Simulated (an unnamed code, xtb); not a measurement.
## CH2F2OS: which of two isomers lies lower

We compare a, `OC(F)(F)S`, a singlet, with b, `FC(F)OS`, a singlet. Both are isolated molecules in the gas phase, relaxed with B3LYP/6-31G*; the shapes shown needn't be the lowest conformers.

a (Å):

```yaml
atoms:
  - { symbol: C, position_ang: [-0.8426, 1.6263, -2.2696] }
  - { symbol: F, position_ang: [-0.6039, 0.3277, -2.6197] }
  - { symbol: F, position_ang: [0.3460, 2.1064, -1.8096] }
  - { symbol: O, position_ang: [-1.2765, 2.3179, -3.3576] }
  - { symbol: S, position_ang: [-2.0302, 1.7594, -0.8932] }
  - { symbol: H, position_ang: [-0.6802, 2.1054, -4.0999] }
  - { symbol: H, position_ang: [-3.0811, 1.3339, -1.6232] }
```

b (Å):

```xyz
7

C    -0.8377    1.0757   -2.8184
F    -1.4232    1.7925   -3.8142
F     0.3430    0.6213   -3.2692
O    -0.5409    1.9015   -1.7441
S    -1.9033    2.3975   -0.8543
H    -1.4967    0.2433   -2.5530
H    -2.3033    3.4003   -1.6741
```

Quicker runs give these differences E(b) − E(a): GFN2-xTB +44.9 kJ/mol; HF/STO-3G +66.5 kJ/mol (at GFN2-xTB geometries); r2SCAN-D4/def2-SVP +97.7 kJ/mol (at GFN2-xTB geometries).

Task: Estimate E(b) − E(a) at the level CCSD(T)/def2-SVP + ΔMP2/def2-TZVPP.

Result: Calculated at CCSD(T)/def2-SVP + ΔMP2/def2-TZVPP: E(b) − E(a) = +78.2 kJ/mol, so structure a lies lower.

The same difference at several levels:

| level | geometry | E(b) − E(a) (kJ/mol) | departure from the last row (kJ/mol) | job, with rough time for the two |
| --- | --- | --- | --- | --- |
| GFN2-xTB | GFN2-xTB | +44.9 | −33.3 | optimisation |
| HF/STO-3G | GFN2-xTB | +66.5 | −11.7 | single point, 0.92 s |
| r2SCAN-D4/def2-SVP | GFN2-xTB | +97.7 | +19.5 | single point, 9.3 s |
| B3LYP/6-31G* | B3LYP/6-31G* | +70.5 | −7.7 | optimisation, 80 s |
| HF/def2-SVP | B3LYP/6-31G* | +86.3 | +8.2 | part of the CCSD(T) run |
| MP2/def2-SVP | B3LYP/6-31G* | +100.2 | +22.0 | part of the CCSD(T) run |
| CCSD(T)/def2-SVP | B3LYP/6-31G* | +93.4 | +15.2 | single point |
| CCSD(T)/def2-SVP + ΔMP2/def2-TZVPP | B3LYP/6-31G* | +78.2 |  | single point, 29 s |

As drawn, b has 1 O–S, 1 C–H in place of 1 C–S, 1 O–H.

None of the levels shown reverses the order. The largest departure from CCSD(T)/def2-SVP + ΔMP2/def2-TZVPP is that of GFN2-xTB, 33.3 kJ/mol. The last row adds to CCSD(T) the change of the MP2 difference between the two basis sets, here −15.2 kJ/mol, a large step that makes the value less sure.

With harmonic frequencies from B3LYP/6-31G* (ideal gas, rigid rotor, one conformer each, 298.15 K, 1 atm): on the last row, ΔE + ΔZPE = +81.3, ΔH = +80.9, ΔG = +80.1 kJ/mol.

The correlated steps freeze 9 core orbitals. Programs: unnamed code, xtb 6.7.1; the last row on 1 thread of AMD EPYC (Zen 3) on a shared host.
